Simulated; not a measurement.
# CH₃BN radical: two Jahn-Teller modes

How does the energy of CH3BN, spin multiplicity 2 change over two coordinates at once? A grid of runs gives the map.

Method: UHF/def2-SVPD; program: unnamed code.

## Step 1: Where the work starts

6 atoms, charge -1, spin multiplicity 1.

Atoms are counted from 1 here; the program's logs count them from 0.

Bond lengths: B1–C2 1.582 Å, B1–H4 1.243 Å, B1–H5 1.243 Å, B1–H6 1.243 Å, C2–N3 1.179 Å. Angles: C2–B1–H4 109.2°, C2–B1–H5 109.3°, C2–B1–H6 109.3°, H4–B1–H5 109.7°, H4–B1–H6 109.7°, H5–B1–H6 109.7°, B1–C2–N3 179.8°.

As a file:

```
B    -0.00827   -0.00062   -0.51883
C     0.01463    0.00220    1.06319
N     0.03528    0.00285    2.24250
H     1.15932    0.00416   -0.94493
H    -0.60537    1.01175   -0.92307
H    -0.59559   -1.02036   -0.91886
```

This geometry comes from a loose relaxation at PBE in a small basis, which is not shown.

## Step 2: The minimum at this level

Contents of input.yaml:

```yaml
crystal:
  periodic: [false, false, false]
  atoms:
    - { symbol: B, position_ang: [-0.008267, -0.000621, -0.518828] }
    - { symbol: C, position_ang: [0.014632, 0.002203, 1.06319] }
    - { symbol: "N", position_ang: [0.035278, 0.002853, 2.2425] }
    - { symbol: H, position_ang: [1.159315, 0.004161, -0.944925] }
    - { symbol: H, position_ang: [-0.605375, 1.011754, -0.923075] }
    - { symbol: H, position_ang: [-0.595591, -1.02036, -0.918862] }
total_charge: -1
basis:
  gaussian: { orbitals: def2-SVPD }
hamiltonian:
  xc: hf
output:
  forces: true
relax:
  f_tol: 0.003
  max_steps: 120
```

On the command line:

```sh
> dft run input.yaml --threads 1 --pin off --max-ram 2560MiB --backend cpu --events-out ev --progress --plain --runs-dir out
```

Standard output, cut to the lines that bear on the results:

```text
Warning: RAYON_NUM_THREADS=1 ignored (pool sized by the plan → 1); use --threads N
[...]
Functional definition: HF
[...]
928 factors; integrals over basis functions are off by at most 2.4e-4 eV
[...]
mean field -3229.58167200 eV, -118.6849373568 hartree, gradient 2.1e-5 eV, S^2 0.000000; 0 other end points of the search recorded, 0 dependent functions left out
[...]
reference -3229.58167200 eV, -118.6849373568 hartree; 11, 11 occupied and 73, 73 virtual orbitals, 928 factors
relax step   1: F+E_penalty+E_count = -3229.58167200 eV  Δ(F+E_penalty+E_count) = +0.000e0 eV  max|allowed force component| = 5.411e0 eV/Å  Δτ_max = 0.0000 Å  (28 SCF iters, accepted)
[...]
relax step   5: F+E_penalty+E_count = -3229.68936090 eV  Δ(F+E_penalty+E_count) = -8.289e-6 eV  max|allowed force component| = 7.722e-3 eV/Å  Δτ_max = 0.0009 Å  (19 SCF iters, accepted)
[...]
relax step   6: F+E_penalty+E_count = -3229.68936225 eV  Δ(F+E_penalty+E_count) = -1.357e-6 eV  max|allowed force component| = 6.823e-4 eV/Å  Δτ_max = 0.0004 Å  (17 SCF iters, accepted)
928 factors; integrals over basis functions are off by at most 2.5e-4 eV
mean field -3229.68936225 eV, -118.6888949008 hartree, gradient 1.7e-5 eV, S^2 0.000000; 1 other end points of the search recorded, 0 dependent functions left out
[...]
reference -3229.68936225 eV, -118.6888949008 hartree; 11, 11 occupied and 73, 73 virtual orbitals, 928 factors
Total energy: -3229.68936225 eV, -118.6888949008 hartree
Atom 0 at    -0.008087    -0.000849    -0.539162 Å, force     0.000523    -0.000213     0.000031 eV/Å
Atom 1 at     0.016242     0.001742     1.088450 Å, force    -0.000006     0.000007     0.000575 eV/Å
Atom 2 at     0.033410     0.003532     2.232031 Å, force    -0.000111     0.000040    -0.000682 eV/Å
Atom 3 at     1.156176     0.004138    -0.944531 Å, force    -0.000395    -0.000025    -0.000055 eV/Å
Atom 4 at    -0.603753     1.009081    -0.919961 Å, force    -0.000074     0.000203     0.000098 eV/Å
Atom 5 at    -0.593996    -1.017654    -0.916827 Å, force     0.000063    -0.000012     0.000034 eV/Å
Dipole moment:     0.003110     0.000348     0.210210 e Å
```

It took 6.6 s on 1 thread of Arm Neoverse V2, shared host; peak memory 0.13 GiB.

Step by step:

| step | energy from step 1 (eV) | largest force component (eV/Å) |
| --- | --- | --- |
| 1 | 0.0000 | 5.4114 |
| 2 | -0.1001 | 0.9010 |
| 3 | -0.1072 | 0.1655 |
| 4 | -0.1077 | 0.0284 |
| 5 | -0.1077 | 0.0077 |
| 6 | -0.1077 | 0.0007 |

Distances of close pairs at the start and the end, largest changes first:

| bond | before (Å) | after (Å) | change (Å) |
| --- | --- | --- | --- |
| B1–C2 | 1.582 | 1.628 | +0.046 |
| C2–N3 | 1.179 | 1.144 | -0.036 |
| B1–H5 | 1.243 | 1.233 | -0.010 |
| B1–H6 | 1.243 | 1.233 | -0.010 |
| B1–H4 | 1.243 | 1.233 | -0.010 |

## Step 3: The part [B(CN)H3]- (CH3BN−) alone, at the geometry typed

Contents of input.yaml:

```yaml
crystal:
  periodic: [false, false, false]
  atoms:
    - { symbol: B, position_ang: [-0.008087, -0.000849, -0.539162] }
    - { symbol: C, position_ang: [0.016242, 0.001742, 1.08845] }
    - { symbol: "N", position_ang: [0.03341, 0.003532, 2.232031] }
    - { symbol: H, position_ang: [1.156176, 0.004138, -0.944531] }
    - { symbol: H, position_ang: [-0.603753, 1.009081, -0.919961] }
    - { symbol: H, position_ang: [-0.593996, -1.017654, -0.916827] }
total_charge: -1
basis:
  gaussian: { orbitals: def2-SVPD }
hamiltonian:
  xc: hf
phonons: {}
```

On the command line:

```sh
> dft run input.yaml --threads 1 --pin off --max-ram 2560MiB --backend cpu --events-out ev --progress --plain --runs-dir out
```

Standard output, cut to the lines that bear on the results:

```text
Warning: RAYON_NUM_THREADS=1 ignored (pool sized by the plan → 1); use --threads N
[...]
[... 1 set-up line as earlier in the session ...]
[...]
927 factors; integrals over basis functions are off by at most 2.5e-4 eV
[...]
mean field -3229.68936225 eV, -118.6888949005 hartree, gradient 1.5e-5 eV, S^2 0.000000; 0 other end points of the search recorded, 0 dependent functions left out
[...]
reference -3229.68936225 eV, -118.6888949005 hartree; 11, 11 occupied and 73, 73 virtual orbitals, 927 factors
[...]
927 factors; integrals over basis functions are off by at most 2.5e-4 eV
mean field -3229.68925805 eV, -118.6888910714 hartree, gradient 9.3e-7 eV, S^2 0.000000; 0 other end points of the search recorded, 0 dependent functions left out
[...]
reference -3229.68925805 eV, -118.6888910714 hartree; 11, 11 occupied and 73, 73 virtual orbitals, 927 factors
[...]
927 factors; integrals over basis functions are off by at most 2.5e-4 eV
[...]
reference -3229.68934603 eV, -118.6888943044 hartree; 11, 11 occupied and 73, 73 virtual orbitals, 927 factors
Total energy: -3229.68936225 eV, -118.6888949005 hartree
Atom 0 at    -0.008087    -0.000849    -0.539162 Å, force     0.000511    -0.000211     0.000038 eV/Å
Atom 1 at     0.016242     0.001742     1.088450 Å, force     0.000001     0.000005     0.000501 eV/Å
Atom 2 at     0.033410     0.003532     2.232031 Å, force    -0.000114     0.000042    -0.000614 eV/Å
Atom 3 at     1.156176     0.004138    -0.944531 Å, force    -0.000393    -0.000025    -0.000055 eV/Å
Atom 4 at    -0.603753     1.009081    -0.919961 Å, force    -0.000070     0.000199     0.000097 eV/Å
Atom 5 at    -0.593996    -1.017654    -0.916827 Å, force     0.000065    -0.000009     0.000033 eV/Å
Dipole moment:     0.003111     0.000348     0.210210 e Å
Vibrations: 382.19 382.21 714.99 949.61 949.62 1236.66 1246.95 1246.96 2413.47 2413.58 2413.96 2499.48 cm⁻¹, zero-point energy 1.044547 eV
```

It took 26 s on 1 thread of Arm Neoverse V2, shared host; peak memory 0.13 GiB.

## Step 4: Reference: CH₃BN radical by itself, as typed

Changes to input.yaml since step 3:

```diff
@@ -9,3 +9,5 @@
     - { symbol: H, position_ang: [-0.593996, -1.017654, -0.916827] }
-total_charge: -1
+magnetization:
+  spin_polarized: true
+  initial_magnetization: 1
 basis:
@@ -14,2 +16,3 @@
   xc: hf
-phonons: {}
+output:
+  forces: true
```

On the command line:

```sh
> dft run input.yaml --threads 1 --pin off --max-ram 2560MiB --backend cpu --events-out ev --progress --plain --runs-dir out
```

Standard output, cut to the lines that bear on the results:

```text
Warning: RAYON_NUM_THREADS=1 ignored (pool sized by the plan → 1); use --threads N
[...]
[... 1 set-up line as earlier in the session ...]
[...]
836 factors; integrals over basis functions are off by at most 1.0e-3 eV
[...]
mean field -3224.82368090 eV, -118.5100844091 hartree, gradient 4.9e-6 eV, S^2 0.859692; 5 other end points of the search recorded, 0 dependent functions left out
[...]
reference -3224.82368090 eV, -118.5100844091 hartree; 11, 10 occupied and 73, 74 virtual orbitals, 836 factors
Total energy: -3224.82368090 eV, -118.5100844091 hartree
Atom 0 at    -0.008087    -0.000849    -0.539162 Å, force    -5.438202    -0.020818     3.693950 eV/Å
Atom 1 at     0.016242     0.001742     1.088450 Å, force     0.524450    -0.002441    -3.309496 eV/Å
Atom 2 at     0.033410     0.003532     2.232031 Å, force     0.019419     0.002119     1.336527 eV/Å
Atom 3 at     1.156176     0.004138    -0.944531 Å, force     2.083669     0.008280    -1.136612 eV/Å
Atom 4 at    -0.603753     1.009081    -0.919961 Å, force     1.404476     0.173811    -0.292421 eV/Å
Atom 5 at    -0.593996    -1.017654    -0.916827 Å, force     1.406188    -0.160952    -0.291948 eV/Å
Dipole moment:     0.248901     0.000137    -0.708203 e Å
```

Wall time 5.9 s (1 thread of Arm Neoverse V2, shared host); peak memory 0.16 GiB.

## Step 5: Setting up the map

- normal mode 7 (1247 cm⁻¹, of the parent): 15 values from −0.698 to 0.698 amu½·Å
- normal mode 8 (1247 cm⁻¹, of the parent): 15 values from −0.698 to 0.698 amu½·Å

Nothing else is relaxed (straight displacements along the two mass-weighted modes). Energies count from the ion of charge +0 at the geometry of the relaxed parent of charge -1. Points are written as (first, second).

The modes come from a phonon run on the reference cell, made beforehand.

The patterns, per unit of each coordinate (Å):

| atom | x1 | y1 | z1 | x2 | y2 | z2 |
| --- | --- | --- | --- | --- | --- | --- |
| B1 | -0.063 | 0.000 | 0.001 | 0.000 | 0.063 | 0.000 |
| C2 | -0.018 | 0.000 | 0.000 | 0.000 | 0.018 | 0.000 |
| N3 | 0.003 | 0.000 | 0.000 | 0.000 | -0.003 | 0.000 |
| H4 | -0.154 | -0.004 | -0.315 | 0.004 | -0.713 | 0.002 |
| H5 | 0.496 | 0.375 | 0.151 | -0.370 | -0.069 | 0.279 |
| H6 | 0.503 | -0.371 | 0.150 | 0.367 | -0.064 | -0.280 |

Below, 3 of the grid's runs; all are launched alike.

## Step 6: The run at (0.698 amu½·Å, 0.598 amu½·Å)

Contents of input.yaml:

```yaml
crystal:
  periodic: [false, false, false]
  atoms:
    - { symbol: B, position_ang: [-0.051926, 0.036653, -0.538542] }
    - { symbol: C, position_ang: [0.003448, 0.01268, 1.088625] }
    - { symbol: "N", position_ang: [0.035726, 0.001552, 2.231999] }
    - { symbol: H, position_ang: [1.051393, -0.424664, -1.162592] }
    - { symbol: H, position_ang: [-0.478959, 1.229548, -0.647508] }
    - { symbol: H, position_ang: [-0.023609, -1.314318, -0.979503] }
magnetization:
  spin_polarized: true
  initial_magnetization: 1
basis:
  gaussian: { orbitals: def2-SVPD }
hamiltonian:
  xc: hf
output:
  forces: true
```

On the command line:

```sh
> dft run input.yaml --threads 1 --pin off --max-ram 2560MiB --backend cpu --events-out ev --progress --plain --runs-dir out
```

Standard output, cut to the lines that bear on the results:

```text
Warning: RAYON_NUM_THREADS=1 ignored (pool sized by the plan → 1); use --threads N
[...]
[... 1 set-up line as earlier in the session ...]
[...]
838 factors; integrals over basis functions are off by at most 1.0e-3 eV
[...]
mean field -3225.14269113 eV, -118.5218078188 hartree, gradient 1.4e-5 eV, S^2 0.797242; 0 other end points of the search recorded, 0 dependent functions left out
[...]
reference -3225.14269113 eV, -118.5218078188 hartree; 11, 10 occupied and 73, 74 virtual orbitals, 838 factors
Total energy: -3225.14269113 eV, -118.5218078188 hartree
Atom 0 at    -0.051926     0.036653    -0.538542 Å, force     0.895087     0.527456     2.400552 eV/Å
Atom 1 at     0.003448     0.012680     1.088625 Å, force     0.386522    -1.093269    -0.723232 eV/Å
Atom 2 at     0.035726     0.001552     2.231999 Å, force    -0.095852     0.156291    -0.487744 eV/Å
Atom 3 at     1.051393    -0.424664    -1.162592 Å, force    -0.918151     0.352483     0.433759 eV/Å
Atom 4 at    -0.478959     1.229548    -0.647508 Å, force     0.160755    -1.854506    -1.664460 eV/Å
Atom 5 at    -0.023609    -1.314318    -0.979503 Å, force    -0.428362     1.911545     0.041125 eV/Å
Dipole moment:     0.070731    -0.207356    -0.929146 e Å
```

Wall time 1.5 s (1 thread of Arm Neoverse V2, shared host); peak memory 0.14 GiB.

Energy on the map's scale: −0.319 eV.

[end of part 1 of 2]
